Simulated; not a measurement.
Basis-set extrapolation for `C=C/C=C/C` (PBE0-D4/def2-TZVP geometry, frozen core). Multiplicity 1, RHF reference.

```json
{"": "HF", "def2-TZVPP": "-194.035353", "def2-QZVPP": "-194.044205"}
{"": "MP2 correlation", "def2-TZVPP": "-0.822410", "def2-QZVPP": "-0.874216"}
{"": "CCSD(T) correlation", "def2-TZVPP": "-0.907266", "def2-QZVPP": "not run"}
```

Energies in hartree. Use E(X) = E(∞) + A·exp(−7.88·√X) for Hartree–Fock and E(X) = E(∞) + B·X^(−2.97) for correlation, with X = 3 and 4, and add CCSD(T) minus MP2 of the smaller set to the MP2 limit.

Problem. What is the CCSD(T) energy at the basis-set limit?

Solution. HF limit: -194.044205 + (-0.008852) × 0.13774 = -194.04542. MP2 limit: -0.874216 + (-0.051806) × 0.74074 = -0.91259. Higher-order term: -0.907266 − (-0.822410) = -0.08486. Total: -195.04287 hartree, 62.9 kcal/mol below CCSD(T)/def2-TZVPP.

Wall-clock times of runs on this molecule (13 atoms): PBE0-D4/def2-TZVPP single point, 2.5 s; CCSD(T)/def2-TZVPP single point, 2.9 min. They ran on 4 threads of Arm Neoverse V2. The hosts were shared, and the program was a development build.
